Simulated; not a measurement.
Isolated molecules relaxed with PBE0-D4/def2-TZVP; ΔE leaves out vibrations. CCSD(T)/CBS adds triple-zeta CCSD(T) − MP2 to the extrapolated MP2 energy (def2 sets, frozen cores). DFT in def2-TZVPP. Each species was taken in one conformer, which may not be the lowest.

`O=CNCF` → `C/N=C(/O)F`  (isomerisation)

`O=CNCF`:

Cartesian coordinates in Å:
```
O -0.526 -1.925 -0.054
C -0.795 -0.908 -0.638
N -0.319 0.330 -0.314
C 0.656 0.530 0.690
F 1.929 0.571 0.151
H -1.487 -0.874 -1.499
H -0.559 1.098 -0.919
H 0.609 -0.305 1.388
H 0.492 1.484 1.195
```

`C/N=C(/O)F`:

Cartesian coordinates in Å:
```
C -0.863 0.251 -0.990
N -0.316 0.318 0.341
C 0.735 -0.281 0.633
O 1.314 -0.279 1.828
F 1.466 -1.028 -0.186
H -0.943 1.262 -1.396
H -1.877 -0.154 -0.941
H -0.276 -0.359 -1.683
H 0.759 0.269 2.395
```

| species | r2SCANh energy (Eh) |
| --- | --- |
| `O=CNCF` | -308.40264 |
| `C/N=C(/O)F` | -308.39125 |

Task: Work out ΔE.

Result: ΔE = (-308.39125) − (-308.40264) = 0.01139 Eh = +29.9 kJ/mol. CCSD(T)/CBS gives +33.0 kJ/mol.

Largest T1 diagnostic among the species: 0.014.

Leaving LDA and LC-ωPBE aside and taking each functional with its dispersion term where it has one, the values, not all of them listed here, spread over 11.6 kJ/mol, from B97M-V to BLYP-D4. LDA lies −8.3 kJ/mol from PBE without D4. In def2-TZVPP, CCSD(T) changes the Hartree–Fock value by −6.5 kJ/mol (the triples alone add −0.4 kJ/mol) and MP2 changes it by −5.5 kJ/mol.

Wall-clock times of runs on species here (9 atoms): BLYP-D4/def2-TZVPP single point (2 runs), 1.3 to 1.9 s each; PBE0-D4/def2-TZVPP single point (2 runs), 1.7 to 2.7 s each; PBE0-D4/def2-TZVP relaxation (2 runs), 28 to 81 s each; PBE0-D4/def2-TZVP vibrational analysis (2 runs), 78 s to 2 min each. They ran on 2 to 4 threads of AMD EPYC 7B13 (where recorded). Some hosts were shared, so the times are rough. The program was a development build.
